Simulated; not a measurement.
Harmonic frequencies (cm⁻¹) at PBE0-D4/def2-TZVP from the program: 198, 256, 339, 527, 571, 762, 861, 933, 979, 986, 1030, 1035, 1161, 1392, 1449, 1764, 1961, 3089, 3147, 3169, 3238.

Task: Which molecule is it?
A. `C#CC(=C)O`
B. `C=C1CC1=O`
C. `CC#CC=O`
D. `C=C1C=C1O`

Result: B.

Wall-clock times of runs on species here: PBE0-D4/def2-TZVP vibrational analysis (4 runs), 60 s to 2.5 min each. They ran on 2 to 4 threads of various Arm Neoverse and Intel Xeon processors. Shared hosts; development build.
